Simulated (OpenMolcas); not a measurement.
**OCS (SMILES O=C=S), step by step**

We compute the energy (UHF/STO-3G), then the energy (CASSCF(2,2)/STO-3G), then a single-point energy (CASPT2(2,2)/STO-3G), then a single-point energy (SC-NEVPT2(2,2)/STO-3G), then the energy (MRCI(2,2)/STO-3G) of OCS. 

The results are computed with OpenMolcas 26.06.

2 further runs of the same task are left out: 1 for a known fault of the program, 1 that didn't finish.

## 1. The molecule

OCS has 3 atoms, charge 0, and is taken as a singlet. As SMILES, `O=C=S`. The O1–C2 distance was set to 2.885 Å, away from the relaxed value. At this shape a bond of the SMILES string is far longer than usual.

Bond lengths: C2–S3 1.538 Å.

## 2. A single-point energy at UHF/STO-3G (run 1)

The input, step1.inp:

```
* COS Hartree-Fock

&GATEWAY
 BasLib=$CurrDir
 BasisSet
 O.STO-3G....
 O1 2.155083 1.607226 1.361355 angstrom
 End of Basis
 BasisSet
 C.STO-3G....
 C2 0.092740 0.066300 0.058350 angstrom
 End of Basis
 BasisSet
 S.STO-3G....
 S3 -1.010430 -0.748980 -0.637910 angstrom
 End of Basis

&SEWARD

&SCF
 UHF
 Scramble=0.25
 PrOrbitals=1 1
```

The basis set STO-3G is read from a file made from the Basis Set Exchange's data (not shown).

Command:

```console
$ export MOLCAS_MEM=1860
$ pymolcas step1.inp > step1.log
```

Standard output (excerpt; [...] marks lines left out):

```text
--- Start Module: gateway ---
[...]
--- Stop Module: gateway /rc=_RC_ALL_IS_WELL_ ---
--- Start Module: seward ---
[...]
      Basis functions           19
--- Stop Module: seward /rc=_RC_ALL_IS_WELL_ ---
--- Start Module: scf ---
[...]
       Convergence after  58 Iterations
[...]
::    Total SCF energy                               -504.2280032621
[...]
      Total spin, S                                     0.6178786339
[...]
      Total electronic charge=   30.000000
      Total            charge=   -0.000000
[...]
      Dipole Moment (debye):
      Origin of the operator (angstrom)=    0.0547    0.0426    0.0347
                   X= -7.0534E-01               Y= -5.2163E-01               Z= -4.4520E-01           Total=  9.8377E-01
      Quadrupole Moment (debye*angstrom):
[...]
--- Stop Module: scf /rc=_RC_ALL_IS_WELL_ ---
[...]
```

It took 2.8 s on 1 thread of Arm Neoverse V1, shared host; peak memory 0.37 GiB.

## 3. A single-point energy at CASSCF(2,2)/STO-3G (run 2)

The input, step2.inp:

```
&GATEWAY
  BASLIB = $CurrDir
  BASISSET
  O.STO-3G....
  O1 2.155083 1.607226 1.361355 angstrom
  End of Basis
  BASISSET
  C.STO-3G....
  C2 0.092740 0.066300 0.058350 angstrom
  End of Basis
  BASISSET
  S.STO-3G....
  S3 -1.010430 -0.748980 -0.637910 angstrom
  End of Basis

&SEWARD

&RASSCF
  FILEORB = $CurrDir/step1.UnaOrb
  SPIN = 1
  NACTEL = 2 0 0
  INACTIVE = 14
  RAS2 = 2
  ORBLISTING = Nothing
```

The basis set STO-3G is read from a file made from the Basis Set Exchange's data (not shown).

Command:

```console
$ export MOLCAS_MEM=1860
$ pymolcas step2.inp > step2.log
```

Standard output (excerpt; [...] marks lines left out):

```text
--- Start Module: gateway ---
[...]
--- Stop Module: gateway /rc=_RC_ALL_IS_WELL_ ---
--- Start Module: seward ---
[...]
      Basis functions           19
--- Stop Module: seward /rc=_RC_ALL_IS_WELL_ ---
--- Start Module: rasscf ---
[...]
      Number of active orbitals                  2
[...]
      Spin quantum number                      0.0
[...]
      Active orbitals                            2
[...]
      Number of CSFs                             3
[...]
      Number of root(s) required                 1
[...]
      Convergence after  4 iterations
[...]
      printout of CI-coefficients larger than  0.05 for root  1
      energy=    -504.180756
      conf/sym  11     Coeff  Weight
             1  20  -0.73393 0.53865
             3  02   0.67922 0.46135
      Natural orbitals and occupation numbers for root  1
      sym 1:   1.077309   0.922691
      ************************************************************************************************************************
      *                                                    Final results                                                     *
[...]
::    RASSCF root number  1 Total energy:   -504.18075550
[...]
      Total electronic charge=   30.000000
      Total            charge=   -0.000000
[...]
      Dipole Moment (debye):
      Origin of the operator (angstrom)=    0.0547    0.0426    0.0347
                   X= -7.1232E-01               Y= -5.2683E-01               Z= -4.4960E-01           Total=  9.9352E-01
      Quadrupole Moment (debye*angstrom):
[...]
--- Stop Module: rasscf /rc=_RC_ALL_IS_WELL_ ---
[...]
```

Run time: 1.6 s. Hardware: 1 thread of Arm Neoverse V1, shared host; peak memory 0.37 GiB.

## 4. A single-point energy at CASPT2(2,2)/STO-3G (run 3)

The input, step3.inp:

```
&GATEWAY
 BasLib = $CurrDir
 BasisSet
 O.STO-3G....
 O1 2.155083 1.607226 1.361355 angstrom
 End of Basis
 BasisSet
 C.STO-3G....
 C2 0.092740 0.066300 0.058350 angstrom
 End of Basis
 BasisSet
 S.STO-3G....
 S3 -1.010430 -0.748980 -0.637910 angstrom
 End of Basis

&SEWARD

&RASSCF
 FileOrb = $CurrDir/step2.RasOrb
 Spin = 1
 Nactel = 2 0 0
 Inactive = 14
 Ras2 = 2
 OrbListing = Nothing

&CASPT2
 Imaginary = 0.1
 Frozen = 7
```

The basis set STO-3G is read from a file made from the Basis Set Exchange's data (not shown).

Command:

```console
$ export MOLCAS_MEM=1860
$ pymolcas step3.inp > step3.log
```

Standard output (excerpt; [...] marks lines left out):

```text
--- Start Module: gateway ---
[...]
--- Stop Module: gateway /rc=_RC_ALL_IS_WELL_ ---
[...]
      Basis functions           19
[...]
--- Start Module: rasscf ---
[...]
      Number of active orbitals                  2
[...]
      Spin quantum number                      0.0
[...]
      Active orbitals                            2
[...]
      Number of CSFs                             3
[...]
      Number of root(s) required                 1
[...]
      Convergence after  4 iterations
[...]
      printout of CI-coefficients larger than  0.05 for root  1
      energy=    -504.180756
      conf/sym  11     Coeff  Weight
             1  20  -0.73393 0.53866
             3  02   0.67922 0.46134
      Natural orbitals and occupation numbers for root  1
      sym 1:   1.077310   0.922690
      ************************************************************************************************************************
      *                                                    Final results                                                     *
[...]
::    RASSCF root number  1 Total energy:   -504.18075550
[...]
      Total electronic charge=   30.000000
      Total            charge=   -0.000000
[...]
      Dipole Moment (debye):
      Origin of the operator (angstrom)=    0.0547    0.0426    0.0347
                   X= -7.1236E-01               Y= -5.2686E-01               Z= -4.4962E-01           Total=  9.9358E-01
      Quadrupole Moment (debye*angstrom):
[...]
--- Stop Module: rasscf /rc=_RC_ALL_IS_WELL_ ---
--- Start Module: caspt2 ---
[...]
 ###    WARNING: User changed nr of frozen orbitals.                         ###
 ###############################################################################
[...]
      E2 (Variational):          -0.1238700563
      Total energy:            -504.3046255574
[...]
      Reference weight:           0.92202
[...]
::    CASPT2 Root  1     Total energy:   -504.30462556
[...]
--- Stop Module: caspt2 /rc=_RC_ALL_IS_WELL_ ---
[...]
```

Wall time 1.6 s (1 thread of Arm Neoverse V1, shared host); peak memory 0.37 GiB.

## 5. The energy at SC-NEVPT2(2,2)/STO-3G (run 4)

The input, step4.input:

```
>>> EXPORT MOLCAS_PRINT=2

&GATEWAY
 BasLib
 $CurrDir
 BasisSet
 O.STO-3G....
 O1 2.155083 1.607226 1.361355 angstrom
 End of Basis
 BasisSet
 C.STO-3G....
 C2 0.092740 0.066300 0.058350 angstrom
 End of Basis
 BasisSet
 S.STO-3G....
 S3 -1.010430 -0.748980 -0.637910 angstrom
 End of Basis

&SEWARD

&RASSCF
 FileOrb
 $CurrDir/step2.RasOrb
 Spin
 1
 Nactel
 2 0 0
 Inactive
 14
 Ras2
 2
 OrbListing
 Nothing

&CASPT2
 SC-NEVPT2
 Frozen
 7
```

The basis set STO-3G is read from a file made from the Basis Set Exchange's data (not shown).

Command:

```console
$ export MOLCAS_MEM=1860
$ pymolcas step4.input > step4.log
```

Standard output (excerpt; [...] marks lines left out):

```text
--- Start Module: gateway ---
[...]
--- Stop Module: gateway /rc=_RC_ALL_IS_WELL_ ---
[...]
      Basis functions           19
[...]
--- Start Module: rasscf ---
[...]
      Number of active orbitals                  2
[...]
      Spin quantum number                      0.0
[...]
      Active orbitals                            2
[...]
      Number of CSFs                             3
[...]
      Number of root(s) required                 1
[...]
      Convergence after  4 iterations
[...]
      printout of CI-coefficients larger than  0.05 for root  1
      energy=    -504.180756
      conf/sym  11     Coeff  Weight
             1  20  -0.73393 0.53866
             3  02   0.67922 0.46134
      Natural orbitals and occupation numbers for root  1
      sym 1:   1.077310   0.922690
      ************************************************************************************************************************
      *                                                    Final results                                                     *
[...]
::    RASSCF root number  1 Total energy:   -504.18075550
[...]
      Total electronic charge=   30.000000
      Total            charge=   -0.000000
[...]
      Dipole Moment (debye):
      Origin of the operator (angstrom)=    0.0547    0.0426    0.0347
                   X= -7.1236E-01               Y= -5.2686E-01               Z= -4.4962E-01           Total=  9.9358E-01
      Quadrupole Moment (debye*angstrom):
[...]
--- Stop Module: rasscf /rc=_RC_ALL_IS_WELL_ ---
--- Start Module: caspt2 ---
[...]
 ###    WARNING: User changed nr of frozen orbitals.                         ###
 ###############################################################################
[...]
      E2 (Variational):          -0.1237792508
[...]
      E2 (Variational):          -0.1237792499
      Total energy:            -504.3045347511
[...]
      Reference weight:           0.92133
[...]
::    SC-NEVPT2 Root  1     Total energy:   -504.30453475
[...]
--- Stop Module: caspt2 /rc=_RC_ALL_IS_WELL_ ---
[...]
```

Run time: 1.6 s. Hardware: 1 thread of Arm Neoverse V1, shared host; peak memory 0.37 GiB.

## 6. A single-point energy at MRCI(2,2)/STO-3G (run 5)

The input, step5.inp:

```
* COS MRCI

&gateway
 baslib=$CurrDir
 basisset
 O.STO-3G....
 O1 2.155083 1.607226 1.361355 angstrom
 End of Basis
 basisset
 C.STO-3G....
 C2 0.092740 0.066300 0.058350 angstrom
 End of Basis
 basisset
 S.STO-3G....
 S3 -1.010430 -0.748980 -0.637910 angstrom
 End of Basis

&seward

&rasscf
 fileorb=$CurrDir/step2.RasOrb
 spin=1
 nactel=2 0 0
 inactive=14
 ras2=2
 orblisting=Nothing

&motra
 lumorb
 frozen=7

&guga
 electrons=16
 spin=1
 inactive=7
 active=2
 ciall=1

&mrci
 sdci
```

The basis set STO-3G is read from a file made from the Basis Set Exchange's data (not shown).

Command:

```console
$ export MOLCAS_MEM=1860
$ pymolcas step5.inp > step5.log
```

Standard output (excerpt; [...] marks lines left out):

```text
--- Start Module: gateway ---
[...]
--- Stop Module: gateway /rc=_RC_ALL_IS_WELL_ ---
[...]
      Basis functions           19
[...]
      Number of active orbitals                  2
[...]
      Spin quantum number                      0.0
[...]
      Active orbitals                            2
[...]
      Number of CSFs                             3
[...]
      Number of root(s) required                 1
[...]
      Convergence after  4 iterations
[...]
      printout of CI-coefficients larger than  0.05 for root  1
      energy=    -504.180756
      conf/sym  11     Coeff  Weight
             1  20  -0.73393 0.53866
             3  02   0.67922 0.46134
      Natural orbitals and occupation numbers for root  1
      sym 1:   1.077310   0.922690
      ************************************************************************************************************************
      *                                                    Final results                                                     *
[...]
::    RASSCF root number  1 Total energy:   -504.18075550
[...]
      Dipole Moment (debye):
      Origin of the operator (angstrom)=    0.0547    0.0426    0.0347
                   X= -7.1236E-01               Y= -5.2686E-01               Z= -4.4962E-01           Total=  9.9358E-01
      Quadrupole Moment (debye*angstrom):
[...]
      *** WARNING: Default frozen orbitals is overwritten by user input.
      *** Default values:   7
[...]
--- Start Module: guga ---
[...]
--- Stop Module: guga /rc=_RC_ALL_IS_WELL_ ---
--- Start Module: mrci ---
[...]
       (But an ACPF correction will be computed)
       USE THE DEFAULT ACPF G-VALUE GFAC=  0.12500000000000000
[...]
                      CI ENERGY:  -504.29994751
[...]
                ACPF CORRECTION:    -0.00989329
[...]
      Total electronic charge=   30.000000
      Total            charge=   -0.000000
[...]
     ACPF CORRECTION:     -0.00989329
[...]
  CI State   1     Total energy:   -504.29994751     QDav:     -0.01144230     QACPF:     -0.00989329
[...]
--- Stop Module: mrci /rc=_RC_ALL_IS_WELL_ ---
[...]
```

Wall time 1.8 s (1 thread of Arm Neoverse V1, shared host); peak memory 0.37 GiB.

## 7. Results

| quantity | value |
| --- | --- |
| run 1, UHF/STO-3G: total energy | -504.22800 Eh |
| run 1, UHF/STO-3G: dipole moment | 0.98 D |
| run 1, UHF/STO-3G: HOMO energy | -9.29 eV |
| run 1, UHF/STO-3G: LUMO energy | 6.76 eV |
| run 1, UHF/STO-3G: HOMO–LUMO gap | 16.06 eV |
| run 1, UHF/STO-3G: ⟨S²⟩ | 1.000 |
| run 2, CASSCF(2,2)/STO-3G: total energy | -504.18076 Eh |
| run 2, CASSCF(2,2)/STO-3G: dipole moment (CASSCF density) | 0.99 D |
| run 3, CASPT2(2,2)/STO-3G: total energy | -504.30463 Eh |
| run 3, CASPT2(2,2)/STO-3G: dipole moment (CASSCF density) | 0.99 D |
| run 4, SC-NEVPT2(2,2)/STO-3G: total energy | -504.30453 Eh |
| run 4, SC-NEVPT2(2,2)/STO-3G: dipole moment (CASSCF density) | 0.99 D |
| run 5, MRCI(2,2)/STO-3G: total energy | -504.29995 Eh |
| run 5, MRCI(2,2)/STO-3G: dipole moment (CASSCF density) | 0.99 D |

In words: ⟨S²⟩ (run 1, UHF/STO-3G) is 1.00 where a pure singlet has 0.00: the reference is spin-contaminated. Mulliken charges (run 1, UHF/STO-3G) run from -0.11 on C2 to +0.12 on S3; they depend strongly on the basis. Mulliken charges (run 2, CASSCF(2,2)/STO-3G) run from -0.11 on C2 to +0.12 on S3. Mulliken charges (run 3, CASPT2(2,2)/STO-3G) of the CASSCF density run from -0.11 on C2 to +0.12 on S3; they depend strongly on the basis. Mulliken charges (run 4, SC-NEVPT2(2,2)/STO-3G) of the CASSCF density run from -0.11 on C2 to +0.12 on S3; they depend strongly on the basis. Mulliken charges (run 5, MRCI(2,2)/STO-3G) of the CASSCF density run from -0.11 on C2 to +0.12 on S3; they depend strongly on the basis.
